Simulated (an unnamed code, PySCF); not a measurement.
Species: C5H10O, net charge 0, singlet state. 
Structure (B3LYP-D3(BJ)/def2-TZVP (unnamed code) minimum search):
SMILES: CCCCC=O
```xyz
16

C     -2.8458    -0.2890    -0.3223
C     -1.4366    -0.6095    -0.8115
C     -0.3516     0.0296     0.0516
C      1.0540    -0.2890    -0.4349
C      2.1628     0.3166     0.3806
O      2.0079     1.0084     1.3534
H     -2.9965    -0.6454     0.6993
H     -3.6035    -0.7559    -0.9539
H     -3.0261     0.7885    -0.3252
H     -1.2934    -1.6951    -0.8296
H     -1.3227    -0.2713    -1.8469
H     -0.4568    -0.3033     1.0875
H     -0.4861     1.1142     0.0746
H      1.2333    -1.3722    -0.4619
H      1.2041     0.0410    -1.4716
H      3.1871     0.0795     0.0192
```


Wanted: enthalpy of formation at 298 K (from the atomisation energy, B3LYP-D3(BJ)/def2-TZVP harmonic zero-point and thermal terms from PySCF, and the atoms' enthalpies of formation in the G2/97 table; no spin-orbit terms, and no core term in the frozen-core levels), in kJ/mol. Valence correlation only, unless marked. UHF or UKS for open shells. No spin-orbit coupling. No relativistic terms. The coupled-cluster limit lacks core correlation, which all-electron functionals hold. CBS marks a two-point X^-3 extrapolation of the correlation energy; Hartree-Fock from the larger set. The bracket is a focal-point correction in the basis named.

```tsv
level	program	enthalpy of formation at 298 K (kJ/mol)	minus last row
HF/STO-3G	unnamed code	470.7	686.1
revPBE-D3(BJ)/def2-TZVPD	unnamed code + dftd3	-201.5	13.9
B97M-V/def2-TZVPD	unnamed code	-219.7	-4.3
B3LYP-D4/def2-TZVPD	unnamed code + dftd4	-221.0	-5.6
r2SCAN0/def2-TZVPD	unnamed code	-144.8	70.6
CAM-B3LYP/def2-TZVPD	unnamed code	-225.6	-10.2
LC-wPBE-D4/def2-TZVPD	unnamed code + dftd4	-250.7	-35.3
B2GP-PLYP-D3(BJ)/def2-TZVPD	unnamed code + dftd3	-148.0	67.4
B2PLYP-D3(BJ)/def2-TZVPD	unnamed code + dftd3	-167.8	47.6
PBE-QIDH/def2-TZVPD	unnamed code	-186.8	28.6
MP2/aug-cc-pVDZ	unnamed code	74.9	290.3
RI-MP2/cc-pVQZ	unnamed code	-251.1	-35.7
CCSD(T)/6-31G*	unnamed code	295.5	510.9
RI-MP2/CBS(cc-pVTZ,cc-pVQZ)+[CCSD(T)-MP2]/cc-pVQZ	unnamed code	-218.7	-3.3
CCSD(T)/CBS(cc-pVTZ,cc-pVQZ)	unnamed code	-215.4	0.0
```
